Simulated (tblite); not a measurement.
Species: C4H10N (doublet state).
Bonds: C1–N2, N2–C3, C3–C4, C3–C5. Hydrogens: H6, H7, H8 on C1; H9 on C3; H10, H11, H12 on C4; H13, H14, H15 on C5.

A start from a force field or distance geometry was refined with GFN2-xTB geometry optimisation, gas phase in tblite. Values at the start:

| coordinate | start |
| --- | --- |
| C1–N2 | 1.473 Å |
| C1–H6 | 1.093 Å |
| N2–C3 | 1.466 Å |
| C3–C4 | 1.545 Å |
| C3–C5 | 1.530 Å |
| C3–H9 | 1.095 Å |
| C4–H10 | 1.107 Å |
| C1–N2–C3 | 111.4° |
| N2–C3–C4 | 108.2° |
| C4–C3–C5 | 109.2° |
| C1–N2–C3–C4 | 148° |

**Question.** How do these coordinates change at the GFN2-xTB level?

**Answer.** 
```json
{"coordinate": "C1–N2", "GFN2-xTB (Å or °)": "1.401", "change": "-0.072"}
{"coordinate": "N2–C3", "GFN2-xTB (Å or °)": "1.408", "change": "-0.058"}
{"coordinate": "C4–H10", "GFN2-xTB (Å or °)": "1.087", "change": "-0.020"}
{"coordinate": "C3–H9", "GFN2-xTB (Å or °)": "1.109", "change": "+0.014"}
{"coordinate": "C1–H6", "GFN2-xTB (Å or °)": "1.101", "change": "+0.008"}
{"coordinate": "C3–C4", "GFN2-xTB (Å or °)": "1.547", "change": "+0.002"}
{"coordinate": "C3–C5", "GFN2-xTB (Å or °)": "1.530", "change": "0.000"}
{"coordinate": "C1–N2–C3", "GFN2-xTB (Å or °)": "118.0", "change": "+6.6"}
{"coordinate": "N2–C3–C4", "GFN2-xTB (Å or °)": "108.7", "change": "+0.5"}
{"coordinate": "C4–C3–C5", "GFN2-xTB (Å or °)": "109.4", "change": "+0.2"}
{"coordinate": "C1–N2–C3–C4", "GFN2-xTB (Å or °)": "93", "change": "-55"}
```

The energy falls by 4.5 kcal/mol over 102 L-BFGS steps, the largest force on an atom goes from 2.37 to 0.010 eV/Å, and the atoms move by 0.549 Å rms after alignment. The bond that changes most is C1–N2 (ends: carbon bonded to N and 3 H; nitrogen bonded to 2 C), which shortens by 0.072 Å. Bonds longer at the end by more than 0.005 Å: 3 of 14; shorter: 5. Among the dihedrals that turn most is H7–C1–N2–C3, from 59° to 132°. Rotational constants go from 7577, 3581, 2741 to 7733, 3694, 2800 MHz.

Hardware: one thread, Arm Neoverse V1 (aarch64), shared host with 32 logical CPUs at a one-minute load of 11. Cost: 0.44 s.

Its GFN2-xTB frequencies are all real (lowest 40 cm⁻¹). 2 starts were optimised and ended at 0.00 and 0.06 kcal/mol (GFN2-xTB); the lowest of these is shown.

One conformer stands for the species.

All values are computed, not measured.
